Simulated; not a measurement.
System: antifluorite Na2Se. Method: HSE06-D3(BJ) (plane waves, PAW).

Numerical settings: plane-wave cutoff 460 eV, 6×6×6 k mesh, Fermi–Dirac smearing 0.01 eV, scalar-relativistic PAW data made under PBE.

Properties against volume:

```csv
V (Å³/atom),P (GPa),direct gap at Γ (eV)
22.950,1.77,3.419
23.669,0.66,3.311
24.158,0.00,3.241
24.761,-0.72,3.158
25.365,-1.35,3.079
```

A straight line through the gaps at Γ against ln V gives a volume deformation potential dE_g(Γ)/d ln V of -3.4 eV: the gap at Γ widens under compression.

Note: the volume lies 8 % below that of the published cell.

Spin–orbit coupling is not included.
